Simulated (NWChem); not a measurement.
**BH3 (SMILES [H]B([H])[H]) at 5 levels**

Aim: a comparison of 5 runs (HF/3-21G, PBE0/6-311+G**, PBE0/def2-SVP, B3LYP/6-31G*) of BH3. 

Program for the calculation: NWChem 7.3.0.

**1. Starting point**

BH3 has 4 atoms, charge 0, and is taken as a singlet. SMILES: `[H]B([H])[H]`. Geometry: relaxed at GFN2-xTB.

Bond lengths: B1–H2 1.164 Å, B1–H3 1.165 Å, B1–H4 1.165 Å. Angles: H2–B1–H3 120.0°, H2–B1–H4 120.0°, H3–B1–H4 120.0°.

**2. Energy and gradient at HF/3-21G (run 1)**

File run.py:

```python
from ase import Atoms
from ase.calculators.nwchem import NWChem

mol = Atoms('BHHH', positions=[
    [0.000060, 0.000030, -0.001400],
    [1.163870, -0.030320, 0.015280],
    [-0.555340, 1.023410, -0.018650],
    [-0.608600, -0.993120, 0.004770],
])

calc = NWChem(
    label='test',
    theory='scf',
    memory='2200 mb',
    basis='3-21G',
    basispar='spherical bse',
    scf={'nopen': '0', 'rhf': None, 'thresh': '1e-08', 'maxiter': '80'},
)
mol.calc = calc

forces = mol.get_forces()
print(f"energy = {mol.get_potential_energy():.6f} eV")
print("forces (eV/A):")
for s, f in zip(mol.symbols, forces):
    print(f"{s:2s} {f[0]:10.5f} {f[1]:10.5f} {f[2]:10.5f}")
print("dipole (e A):", mol.get_dipole_moment().round(4))
```

The run is started by

```console
export ASE_NWCHEM_COMMAND="nwchem PREFIX.nwi > PREFIX.nwo"
python run.py
```

What it wrote:

```text
energy = -713.931093 eV
forces (eV/A):
B    -0.00946   -0.00715    0.02201
H     0.65980   -0.01795    0.00108
H    -0.31311    0.57464   -0.01810
H    -0.33723   -0.54955   -0.00499
dipole (e A): [ 0.0001  0.0001 -0.0011]
```

The calculator wrote test.nwi:

```
title "test"

permanent_dir test

scratch_dir test

start test

geometry units angstrom nocenter noautosym noautoz
  B  6.0000000000000002e-05 3.0000000000000001e-05 -1.4000000000000000e-03
  H  1.1638700000000000e+00 -3.0320000000000000e-02 1.5280000000000000e-02
  H  -5.5533999999999994e-01 1.0234099999999999e+00 -1.8650000000000000e-02
  H  -6.0860000000000003e-01 -9.9312000000000000e-01 4.7699999999999999e-03
end

memory 2200 mb

basis spherical bse noprint
   * library 3-21G
end

scf
  nopen 0
  rhf
  thresh 1e-08
  maxiter 80
end

task scf gradient
```

test.nwo:

```text
Northwest Computational Chemistry Package (NWChem) 7.3.0
             --------------------------------------------------------

           Job information
           ---------------

    nwchem branch   = 7.3.0
    use scalapack   = T
    input           = test.nwi
    prefix          = test.
    data base       = test/test.db
    status          = startup
    nproc           =        1

           Memory information
           ------------------

    heap     =     72089600 doubles =      550.0 Mbytes
    stack    =     72089597 doubles =      550.0 Mbytes
    global   =    144179200 doubles =     1100.0 Mbytes (distinct from heap & stack)
    total    =    288358397 doubles =     2200.0 Mbytes
    verify   = yes
    hardfail = no

[... 108 lines left out ...]
 Total energy =     -26.118178
[... 1 line left out ...]
 2-e energy   =      14.616393
[... 8 lines left out ...]
 Convergence threshold     :          1.000E-08
[... 12 lines left out ...]
       Final RHF  results
[... 3 lines left out ...]
      One-electron energy =    -49.107763367343
[... 1 line left out ...]
 Nuclear repulsion energy =      7.603082458416
[... 22 lines left out ...]
                       ROHF Final Molecular Orbital Analysis
[... 144 lines left out ...]
  wavefunction    =   RHF

                         RHF ENERGY GRADIENTS

    atom               coordinates                        gradient
                 x          y          z           x          y          z
   1 B       0.000113   0.000057  -0.002646    0.000184   0.000139  -0.000428
   2 H       2.199395  -0.057296   0.028875   -0.012831   0.000349  -0.000021
   3 H      -1.049440   1.933964  -0.035243    0.006089  -0.011175   0.000352
   4 H      -1.150087  -1.876725   0.009014    0.006558   0.010687   0.000097

                 ----------------------------------------
                 |  Time  |  1-e(secs)   |  2-e(secs)   |
                 ----------------------------------------
                 |  CPU   |       0.00   |       0.00   |
                 ----------------------------------------
                 |  WALL  |       0.00   |       0.00   |
                 ----------------------------------------

 Task  times  cpu:        0.0s     wall:        0.0s
 Total times  cpu:        0.1s     wall:        0.1s
```

Wall time 0.94 s (1 thread of AMD EPYC 9R45 (Zen 5), shared host); peak memory 0.099 GiB.

**3. Energy and forces at PBE0/6-311+G(d,p) (run 2)**

run.py, as its differences from that of step 2:

```diff
@@ -11,8 +11,8 @@
 calc = NWChem(
-    label='test',
-    theory='scf',
+    label='calc',
+    theory='dft',
     memory='2200 mb',
-    basis='3-21G',
+    basis='6-311+G**',
     basispar='spherical bse',
-    scf={'nopen': '0', 'rhf': None, 'thresh': '1e-08', 'maxiter': '80'},
+    dft={'xc': 'pbe0', 'mult': '1', 'grid': 'xfine', 'convergence': 'energy 1e-08', 'iterations': '100', 'mulliken': None, 'print': 'low'},
 )
@@ -25,2 +25 @@
     print(f"{s:2s} {f[0]:10.5f} {f[1]:10.5f} {f[2]:10.5f}")
-print("dipole (e A):", mol.get_dipole_moment().round(4))
```

The run is started by

```console
export ASE_NWCHEM_COMMAND="nwchem PREFIX.nwi > PREFIX.nwo"
python run.py
```

What it wrote:

```text
energy = -722.791947 eV
forces (eV/A):
B    -0.00900   -0.00684    0.01903
H     0.76665   -0.02062    0.00345
H    -0.36412    0.66900   -0.01887
H    -0.39353   -0.64154   -0.00360
```

The calculator wrote calc.nwi:

```
title "calc"

permanent_dir calc

scratch_dir calc

start calc

geometry units angstrom nocenter noautosym noautoz
  B  6.0000000000000002e-05 3.0000000000000001e-05 -1.4000000000000000e-03
  H  1.1638700000000000e+00 -3.0320000000000000e-02 1.5280000000000000e-02
  H  -5.5533999999999994e-01 1.0234099999999999e+00 -1.8650000000000000e-02
  H  -6.0860000000000003e-01 -9.9312000000000000e-01 4.7699999999999999e-03
end

memory 2200 mb

basis spherical bse noprint
   * library 6-311+G**
end

dft
  xc pbe0
  mult 1
  grid xfine
  convergence energy 1e-08
  iterations 100
  mulliken
  print low
end

task dft gradient
```

calc.nwo:

```text
Northwest Computational Chemistry Package (NWChem) 7.3.0
             --------------------------------------------------------

           Job information
           ---------------

    nwchem branch   = 7.3.0
    use scalapack   = T
    input           = calc.nwi
    prefix          = calc.
    data base       = calc/calc.db
    status          = startup
    nproc           =        1

           Memory information
           ------------------

    heap     =     72089598 doubles =      550.0 Mbytes
    stack    =     72089595 doubles =      550.0 Mbytes
    global   =    144179200 doubles =     1100.0 Mbytes (distinct from heap & stack)
    total    =    288358393 doubles =     2200.0 Mbytes
    verify   = yes
    hardfail = no

[... 35 lines left out ...]
            Nuclear Dipole moment (a.u.)
[... 62 lines left out ...]
   convergence    iter        energy       DeltaE   RMS-Dens  Diis-err    time
[... 8 lines left out ...]
         Total DFT energy =      -26.562114330205
      One electron energy =      -49.434099129578
           Coulomb energy =       20.379013011611
    Exchange-Corr. energy =       -5.110110670654
 Nuclear repulsion energy =        7.603082458416
[... 20 lines left out ...]
    Atom       Charge   Shell Charges
 -----------   ------   -------------------------------------------------------
    1 B    5     4.93   1.07  0.90  0.43  0.47  0.95  0.32  0.58  0.06  0.07  0.07
    2 H    1     1.02   0.27  0.48  0.25  0.03
    3 H    1     1.02   0.27  0.48  0.25  0.03
    4 H    1     1.02   0.27  0.48  0.25  0.03

                         DFT ENERGY GRADIENTS

    atom               coordinates                        gradient
                 x          y          z           x          y          z
   1 B       0.000113   0.000057  -0.002646    0.000175   0.000133  -0.000370
   2 H       2.199395  -0.057296   0.028875   -0.014909   0.000401  -0.000067
   3 H      -1.049440   1.933964  -0.035243    0.007081  -0.013010   0.000367
   4 H      -1.150087  -1.876725   0.009014    0.007653   0.012476   0.000070

 Task  times  cpu:        2.4s     wall:        2.4s
 Total times  cpu:        2.4s     wall:        2.4s
```

Wall time 3.6 s (1 thread of AMD EPYC 9R45 (Zen 5), shared host); peak memory 0.12 GiB.

Runs 3 to 4 aren't shown in full; the table further down has their settings and results.

**4. Energy and gradient at B3LYP/6-31G(d) (Cartesian functions) (run 5)**

File m1.nw:

```
start m1
title "BH3"
memory stack 880 mb heap 220 mb global 1100 mb

geometry units angstrom noautosym nocenter noautoz
B        0.000060       0.000030      -0.001400
H        1.163870      -0.030320       0.015280
H       -0.555340       1.023410      -0.018650
H       -0.608600      -0.993120       0.004770
end

basis "ao basis" cartesian
* library 6-31G*
end

dft
xc b3lyp
grid xfine
convergence energy 1e-08
maxiter 100
mulliken
print medium
end

task dft gradient
```

The run is started by

```console
nwchem m1.nw > m1.out
```

What it wrote:

```text
[...]
          Wavefunction type:  closed shell.
          No. of atoms     :     4
          No. of electrons :     8
[...]
          Charge           :     0
          Spin multiplicity:     1
[...]
          AO basis - number of functions:    21
[...]
              XC Information
              --------------
                         B3LYP Method XC Potential
                     Hartree-Fock (Exact) Exchange  0.200
                        Slater Exchange Functional  0.800 local
                    Becke 1988 Exchange Functional  0.720 non-local
              Lee-Yang-Parr Correlation Functional  0.810
                  VWN I RPA Correlation Functional  0.190 local
[...]
 d= 0,ls=0.0,diis     1    -26.5984960220 -3.42D+01  1.38D-02  8.16D-02     0.3
[...]
 d= 0,ls=0.0,diis     6    -26.6117649134 -9.21D-10  3.07D-07  2.01D-11     1.1
         Total DFT energy =      -26.611764913412
      One electron energy =      -49.435773615403
           Coulomb energy =       20.390249444276
    Exchange-Corr. energy =       -5.169323200701
 Nuclear repulsion energy =        7.603082458416
[...]
      Total Density - Mulliken Population Analysis
     ---------------------------------------------
    Atom       Charge   Shell Charges
 -----------   ------   -------------------------------------------------------
    1 B    5     5.01   1.99  0.59  1.40  0.52  0.45  0.06
    2 H    1     1.00   0.53  0.47
    3 H    1     1.00   0.53  0.47
    4 H    1     1.00   0.53  0.47
[...]
  wavefunction    = closed shell
                         DFT ENERGY GRADIENTS
    atom               coordinates                        gradient
                 x          y          z           x          y          z
   1 B       0.000113   0.000057  -0.002646    0.000181   0.000137  -0.000381
   2 H       2.199395  -0.057296   0.028875   -0.015365   0.000413  -0.000069
   3 H      -1.049440   1.933964  -0.035243    0.007297  -0.013408   0.000378
   4 H      -1.150087  -1.876725   0.009014    0.007887   0.012857   0.000072
[...]
```

Wall time 1.9 s (1 thread of AMD EPYC 9R45 (Zen 5), shared host); peak memory 0.12 GiB.

**5. Overview of the runs**

```
run                               level  iteration cap  module  energy (Eh)  dipole moment (D)  HOMO energy (eV)  LUMO energy (eV)  wall time
  1                            HF/3-21G             80     scf   -26.236484               0.01            -13.70              2.14     0.94 s
  2                      PBE0/6-311+G**            100     dft   -26.562114                  –                 –                 –      3.6 s
  3                       PBE0/def2-SVP            100     dft   -26.532722                  –                 –                 –      2.2 s
  4  B3LYP/6-31G* (spherical functions)            100     dft   -26.611164               0.00             -9.64             -1.75      1.8 s
  5  B3LYP/6-31G* (Cartesian functions)            100     dft   -26.611765               0.00             -9.64             -1.75      1.9 s
```

**6. What came out**

```
                       quantity         value
            run 5: total energy  -26.61176 Eh
           run 5: dipole moment        0.00 D
             run 5: HOMO energy      -9.64 eV
             run 5: LUMO energy      -1.75 eV
           run 5: HOMO–LUMO gap       7.89 eV
run 5: largest force on an atom    0.790 eV/Å
```

Over runs 1, 4, 5 the HOMO–LUMO gap runs from 7.89 eV (B3LYP/6-31G*) to 15.84 eV (HF/3-21G). The two ends differ in method and basis. Totals of different functionals can't be ranked against each other. All runs together took 10 s, the longest 3.6 s.
